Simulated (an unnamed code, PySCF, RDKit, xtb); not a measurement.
# C2H2FS: a search for the lowest isomer, part 2 of 2

Task: start from the formula C2H2FS (odd number of electrons), draw up candidate structures, narrow them down in stages, and characterise the one that lies lowest at 298.15 K.

xtb, the unnamed code and PySCF; isolated molecules. The steps go on from the part before.

## 12. Putting it together

Energies in kcal/mol from c588a; G adds the thermal terms to the CCSD(T)/def2-SVP + MP2/def2-TZVPP - MP2/def2-SVP energy. The columns left of the relaxed level are at the tight-binding geometries.

```tsv
label	SMILES	spin	GFN2-xTB	HF/STO-3G	r2SCAN-D4/def2-SVP	PBE0-D3(BJ)/def2-SVP	HF/def2-SVP	MP2/def2-SVP	CCSD(T)/def2-SVP + MP2/def2-TZVPP - MP2/def2-SVP	G	share at equilibrium	T1
c588a	C=C(F)[S]	doublet	0.0	0.0	0.0	0.0	0.0	0.0	0.0	0.0	87.1 %	0.028
c590a	F/C=C/[S]	doublet	-1.6	2.4	0.7	0.2	0.3	0.0	0.5	1.2	12.4 %	0.028
c733	F[CH][CH][S]	doublet	0.8	2.4	2.1	1.6	1.6	1.5	2.2	3.0	0.5 %	0.028
```

Lowest found: c588a, `C=C(F)[S]`, a doublet of point group Cs. Bond lengths: C1–C2 1.380 Å, C2–F3 1.334 Å, C2–S4 1.669 Å, C1–H5 1.089 Å, C1–H6 1.093 Å. Angles: C1–C2–F3 116.0°, C1–C2–S4 124.9°, F3–C2–S4 119.1°, C2–C1–H5 119.5°, C2–C1–H6 120.3°, H5–C1–H6 120.1°.

```xyz
6

C    -1.2290    1.3897   -0.6464
C     0.0521    1.2553   -1.1406
F     0.9231    2.1956   -0.7703
S     0.5640    0.0243   -2.1444
H    -1.9871    0.6542   -0.9121
H    -1.4828    2.2282    0.0074
```

## 13. Density, orbitals and dipole (PBE0/def2-TZVPD)

Contents of input.yaml:

```yaml
crystal:
  periodic: [false, false, false]
  atoms:
    - symbol: C
      position_ang: [-1.228983, 1.389717, -0.646441]
    - symbol: C
      position_ang: [0.052072, 1.255349, -1.140649]
    - symbol: F
      position_ang: [0.923055, 2.195588, -0.770253]
    - symbol: S
      position_ang: [0.564026, 0.024327, -2.144356]
    - symbol: H
      position_ang: [-1.987060, 0.654218, -0.912078]
    - symbol: H
      position_ang: [-1.482797, 2.228227, 0.007383]
basis:
  gaussian:
    orbitals: def2-TZVPD
magnetization:
  spin_polarized: true
  initial_magnetization: 1
hamiltonian:
  xc: {name: PBE0}
output:
  forces: true
  orbitals: {seedname: orbitals}
```

Launch:

```bash
$ dft run input.yaml --threads 1 --pin off --max-ram 2610MiB --events-out events.jsonl --progress --plain --runs-dir runs
```

The program printed (excerpt; [...] marks lines left out):

```text
Warning: RAYON_NUM_THREADS=1 ignored (pool sized by the plan → 1); use --threads N
Functional definition: PBE0
  name "PBE0"
[...]
962 factors; their error is unknown
[...]
mean field -15650.62905350 eV, -575.1500093389 hartree, gradient 1.5e-5 eV, S^2 0.788685; 2 other end points of the search recorded, 0 dependent functions left out
[...]
reference -15650.62909658 eV, -575.1500109217 hartree; 20, 19 occupied and 158, 159 virtual orbitals, 962 factors
Total energy: -15650.62909658 eV, -575.1500109217 hartree
Atom 0 at    -1.228983     1.389717    -0.646441 Å, force     0.102913     0.028650    -0.012813 eV/Å
Atom 1 at     0.052072     1.255349    -1.140649 Å, force    -0.489725    -0.370466    -0.099889 eV/Å
Atom 2 at     0.923055     2.195588    -0.770253 Å, force     0.130796     0.146794     0.059437 eV/Å
Atom 3 at     0.564026     0.024327    -2.144356 Å, force    -0.061628     0.215761     0.167105 eV/Å
Atom 4 at    -1.987060     0.654218    -0.912078 Å, force     0.257298     0.231491     0.077755 eV/Å
Atom 5 at    -1.482797     2.228227     0.007383 Å, force     0.060346    -0.252231    -0.191595 eV/Å
Dipole moment:    -0.433688     0.080654     0.191385 e Å
```

Wall time 42 s (1 thread of AMD EPYC (Zen 3), shared host).

## 14. Frequencies after a tight-binding relaxation (GFN2-xTB)

Contents of start.xyz:

```xyz
6
c588a
C     -1.228983     1.389717    -0.646441
C      0.052072     1.255349    -1.140649
F      0.923055     2.195588    -0.770253
S      0.564026     0.024327    -2.144356
H     -1.987060     0.654218    -0.912078
H     -1.482797     2.228227     0.007383
```

Launch:

```bash
$ xtb start.xyz --gfn 2 --ohess tight --uhf 1
```

The program printed (excerpt; [...] marks lines left out):

```text
* xtb version 6.7.1
[...]
          :  # basis functions                  24          :
[...]
          :  # electrons                        23          :
[...]
          :  Hamiltonian                  GFN2-xTB          :
[...]
          :  net charge                          0          :
          :  unpaired electrons                  1          :
[...]
   *** convergence criteria satisfied after 16 iterations ***
[...]
   *** GEOMETRY OPTIMIZATION CONVERGED AFTER 7 ITERATIONS ***
[...]
   *** convergence criteria satisfied after 3 iterations ***
[...]
         ::                     SUMMARY                     ::
         :::::::::::::::::::::::::::::::::::::::::::::::::::::
         :: total energy             -13.204555518312 Eh    ::
         :: gradient norm              0.000133498389 Eh/a0 ::
         :: HOMO-LUMO gap              3.982526823828 eV    ::
         ::.................................................::
         :: SCC energy               -13.314488602407 Eh    ::
         :: -> isotropic ES            0.012956580815 Eh    ::
         :: -> anisotropic ES          0.000260137727 Eh    ::
         :: -> anisotropic XC          0.000716935789 Eh    ::
         :: -> dispersion             -0.002863713948 Eh    ::
         :: repulsion energy           0.109933084095 Eh    ::
         :: add. restraining           0.000000000000 Eh    ::
         :: total charge               0.000000000000 e     ::
         :::::::::::::::::::::::::::::::::::::::::::::::::::::
[...]
        12        1.3094           -0.4028048             -10.9609 (HOMO)
        13                         -0.2564496              -6.9783 (LUMO)
[...]
     #   Z          covCN         q      C6AA      α(0)
     1   6 C        2.891    -0.100    30.520     9.057
     2   6 C        2.739     0.215    23.458     7.930
     3   9 F        0.816    -0.194    11.175     3.949
     4  16 S        1.058    -0.098   143.235    20.241
     5   1 H        0.926     0.087     1.906     2.159
     6   1 H        0.926     0.090     1.877     2.142
[...]
          | TOTAL ENERGY              -13.204555518311 Eh   |
          | TOTAL ENTHALPY            -13.166376658708 Eh   |
          | TOTAL FREE ENERGY         -13.198731432880 Eh   |
          | GRADIENT NORM               0.000133503144 Eh/α |
[...]
```

## 15. Electronic excitations (TD-CAM-B3LYP/def2-SVPD)

Contents of run.py:

```python
from pyscf import gto, dft, tdscf

molecule = gto.M(
    atom='''
C       -1.228983       1.389717      -0.646441
C        0.052072       1.255349      -1.140649
F        0.923055       2.195588      -0.770253
S        0.564026       0.024327      -2.144356
H       -1.987060       0.654218      -0.912078
H       -1.482797       2.228227       0.007383
''',
    max_memory=1860,
    charge=0,
    verbose=3,
    basis='def2-svpd',
    spin=1,
)

calc0 = dft.UKS(molecule, xc='cam-b3lyp')
calc0 = calc0.density_fit(auxbasis='def2-universal-jkfit')
calc0.grids.level = 2
calc0.max_cycle = 100
calc0.kernel()
if not calc0.converged:
    calc0 = calc0.newton().run(calc0.mo_coeff, calc0.mo_occ)

e_final = calc0.e_tot
print('Final energy', e_final)

td = calc0.TDA()
td.nstates = 5
td.kernel()
td.analyze()
roots = td.e * 27.211386
osc = td.oscillator_strength()
print('state   eV      nm      f')
for i, (w, f) in enumerate(zip(roots, osc), 1):
    print('%3d %9.4f %8.1f %9.5f' % (i, w, 1239.842 / w, f))
```

Launch:

```bash
$ OMP_NUM_THREADS=1 python run.py
```

The program printed:

```text
WARN: HOMO -0.238365465283739 >= LUMO -0.23836546528374

converged SCF energy = -575.089671205036  <S^2> = 0.79635676  2S+1 = 2.0458316
Final energy -575.0896712050358
```

The run was cut off at its time limit.

## 16. The cation at the same geometry (PBE0/def2-TZVPD)

input.yaml: that of step 13 with these lines changed.

```diff
@@ -18,9 +18,4 @@
     orbitals: def2-TZVPD
-magnetization:
-  spin_polarized: true
-  initial_magnetization: 1
+total_charge: 1
 hamiltonian:
-  xc: {name: PBE0}
-output:
-  forces: true
-  orbitals: {seedname: orbitals}
+  xc: pbe0
```

Launch:

```bash
$ dft run input.yaml --threads 1 --pin off --max-ram 2610MiB --events-out events.jsonl --progress --plain --runs-dir runs
```

The program printed:

```text
Warning: RAYON_NUM_THREADS=1 ignored (pool sized by the plan → 1); use --threads N
[... 2 set-up lines as earlier in the session ...]
  parameter a = 0.25
  parameter kappa = 0.804
  parameter beta = 0.06672455060314922
  exchange = (1 - a)*pbe_x(kappa = kappa, mu = beta*pi^2/3) + a*exact_x
  correlation = pbe_c(beta = beta)
962 factors; their error is unknown
mean field evaluation 1: about -15617.3302 eV, gradient 9.2e1 eV
mean field evaluation 2: about -15511.2549 eV, gradient 2.3e2 eV
mean field evaluation 4: about -15628.8339 eV, gradient 5.8e1 eV
mean field evaluation 8: about -15640.6380 eV, gradient 9.0e-1 eV
mean field evaluation 16: about -15640.6681 eV, gradient 3.8e-3 eV
mean field -15640.66805041 eV, -574.7839492270 hartree, gradient 3.2e-5 eV, S^2 0.000000; 2 other end points of the search recorded, 0 dependent functions left out
reference -15640.66808274 eV, -574.7839504153 hartree; 19, 19 occupied and 159, 159 virtual orbitals, 962 factors
Total energy: -15640.66808274 eV, -574.7839504153 hartree
```

Wall time 17 s (1 thread of AMD EPYC (Zen 3), shared host).

Difference from the parent: 9.96 eV. Only this spin of the product was run; a higher spin can lie lower.

## 17. The anion at the same geometry (PBE0/def2-TZVPD)

Contents of input.yaml:

```yaml
crystal:
  periodic: [false, false, false]
  atoms:
    - {symbol: C, position_ang: [-1.228983, 1.389717, -0.646441]}
    - {symbol: C, position_ang: [0.052072, 1.255349, -1.140649]}
    - {symbol: F, position_ang: [0.923055, 2.195588, -0.770253]}
    - {symbol: S, position_ang: [0.564026, 0.024327, -2.144356]}
    - {symbol: H, position_ang: [-1.987060, 0.654218, -0.912078]}
    - {symbol: H, position_ang: [-1.482797, 2.228227, 0.007383]}
basis:
  gaussian: {orbitals: def2-TZVPD}
total_charge: -1
hamiltonian: {xc: {name: PBE0}}
scf: {lower_state_search: "off"}
```

Launch:

```bash
$ dft run input.yaml --threads 1 --pin off --max-ram 2610MiB --events-out events.jsonl --progress --plain --runs-dir runs
```

The program printed (excerpt; [...] marks lines left out):

```text
Warning: RAYON_NUM_THREADS=1 ignored (pool sized by the plan → 1); use --threads N
[... 2 set-up lines as earlier in the session ...]
[...]
962 factors; their error is unknown
[...]
mean field -15652.85991926 eV, -575.2319921434 hartree, gradient 3.5e-6 eV, S^2 0.000000; 0 other end points of the search recorded, 0 dependent functions left out
reference -15652.85995930 eV, -575.2319936146 hartree; 20, 20 occupied and 158, 158 virtual orbitals, 962 factors
Total energy: -15652.85995930 eV, -575.2319936146 hartree
Checks for a lower state left out: stability, starts, cluster_reference, orbital_swaps, neighbouring_geometries, increment
```

Wall time 8.7 s (1 thread of AMD EPYC (Zen 3), shared host).

Parent less the species with the added electron: 2.23 eV.

## 18. The quartet at the same geometry (PBE0/def2-TZVPD)

Contents of input.yaml:

```yaml
crystal:
  periodic: [false, false, false]
  atoms:
    - symbol: C
      position_ang: [-1.228983, 1.389717, -0.646441]
    - symbol: C
      position_ang: [0.052072, 1.255349, -1.140649]
    - symbol: F
      position_ang: [0.923055, 2.195588, -0.770253]
    - symbol: S
      position_ang: [0.564026, 0.024327, -2.144356]
    - symbol: H
      position_ang: [-1.987060, 0.654218, -0.912078]
    - symbol: H
      position_ang: [-1.482797, 2.228227, 0.007383]
basis:
  gaussian:
    orbitals: def2-TZVPD
magnetization:
  spin_polarized: true
  initial_magnetization: 3
hamiltonian:
  xc: {name: PBE0}
```

Launch:

```bash
$ dft run input.yaml --threads 1 --pin off --max-ram 2610MiB --events-out events.jsonl --progress --plain --runs-dir runs
```

The program printed (excerpt; [...] marks lines left out):

```text
Warning: RAYON_NUM_THREADS=1 ignored (pool sized by the plan → 1); use --threads N
[... 7 set-up lines as earlier in the session ...]
962 factors; their error is unknown
mean field evaluation 1: about -15636.6156 eV, gradient 4.2e1 eV
mean field evaluation 2: about -15583.7750 eV, gradient 9.2e1 eV
mean field evaluation 4: about -15646.2341 eV, gradient 6.6e0 eV
mean field evaluation 8: about -15646.4799 eV, gradient 1.1e-1 eV
mean field evaluation 16: about -15646.5151 eV, gradient 3.5e-3 eV
mean field -15646.51509276 eV, -574.9988240703 hartree, gradient 3.8e-5 eV, S^2 3.763083; 2 other end points of the search recorded, 0 dependent functions left out
reference -15646.51514088 eV, -574.9988258385 hartree; 21, 18 occupied and 157, 160 virtual orbitals, 962 factors
Total energy: -15646.51514088 eV, -574.9988258385 hartree
```

Run time: 28 s. Hardware: 1 thread of AMD EPYC (Zen 3), shared host.

It lies 4.11 eV above the doublet.

## 19. Stability of the SCF solution (PBE0/def2-SVP)

Contents of job.py:

```python
from pyscf import gto, dft

molecule = gto.M(
    atom='''
C       -1.228983       1.389717      -0.646441
C        0.052072       1.255349      -1.140649
F        0.923055       2.195588      -0.770253
S        0.564026       0.024327      -2.144356
H       -1.987060       0.654218      -0.912078
H       -1.482797       2.228227       0.007383
''',
    max_memory=1860,
    spin=1,
    basis='def2-svp',
    verbose=3,
    charge=0,
)

myscf = dft.UKS(molecule)
myscf.xc = 'pbe0'
myscf = myscf.density_fit(auxbasis='def2-universal-jkfit')
myscf.grids.level = 3
myscf.max_cycle = 100
myscf.kernel()
if not myscf.converged:
    myscf = myscf.newton().run(myscf.mo_coeff, myscf.mo_occ)

e_final = myscf.e_tot
print('Final energy', e_final)
mo_i, mo_e, stable_i, stable_e = myscf.stability(internal=True, external=True, return_status=True)
print('stable: internal', stable_i, 'external', stable_e)
```

Launch:

```bash
$ OMP_NUM_THREADS=1 python job.py
```

The program printed:

```text
WARN: HOMO -0.244779120841232 >= LUMO -0.244779120841232

converged SCF energy = -574.803048350732  <S^2> = 0.78776029  2S+1 = 2.0374104
Final energy -574.8030483507315
<class 'pyscf.df.df_jk.DFUKS'> wavefunction is stable in the internal stability analysis
<class 'pyscf.df.df_jk.DFUKS'> wavefunction is stable in the real -> complex stability analysis
<class 'pyscf.df.df_jk.DFUKS'> wavefunction has an UHF/UKS -> GHF/GKS instability
stable: internal True external False
```

The stability test raises a flag; for an open shell a flag towards a general spinor solution can be the free rotation of the spin.

## 20. What came out

The summary covers parts 1 to 2.

```
                                                       quantity                                                                     value
                                         lowest structure found                                                    C=C(F)[S], doublet, Cs
                                                  next finalist                              F/C=C/[S], doublet, 1.2 kcal/mol higher in G
                      share at equilibrium, among the finalists                                                                    87.1 %
                                                         funnel  45 starts, 30 minima at GFN2-xTB, 12 screening runs, 4 relaxed, 3 ranked
harmonic wavenumbers, lowest and highest (PBE0-D3(BJ)/def2-SVP)                                                         377 and 3321 cm⁻¹
                            rotational constants, same geometry                                               0.3646, 0.1732, 0.1174 cm⁻¹
                                dipole moment (PBE0/def2-TZVPD)                                                                    2.31 D
           HOMO energy (highest over α and β) (PBE0/def2-TZVPD)                                                                  -7.26 eV
            LUMO energy (lowest over α and β) (PBE0/def2-TZVPD)                                                                  -4.18 eV
             vertical ionisation energy (to the singlet cation)                                                                   9.96 eV
                                     vertical electron affinity                                                                   2.23 eV
                                  vertical quartet less doublet                                                                  +4.11 eV
```

`C=C(F)[S]` comes out lowest. Its margin of 1.2 kcal/mol is inside the likely error of CCSD(T)/def2-SVP + MP2/def2-TZVPP - MP2/def2-SVP with harmonic terms (about 1.5 kcal/mol), so the order of the first two is not settled. HF/STO-3G, r2SCAN-D4/def2-SVP, PBE0-D3(BJ)/def2-SVP and HF/def2-SVP already put its bonding pattern lowest among the structures in one piece; GFN2-xTB and MP2/def2-SVP favour the doublet F/C=C/[S]. The stability test raises a flag; for an open shell a flag towards a general spinor solution can be the free rotation of the spin. Lowest found is not proven lowest: the search is finite, and each finalist counts with one conformer. Patterns outside the rules of the enumeration were met only by chance.
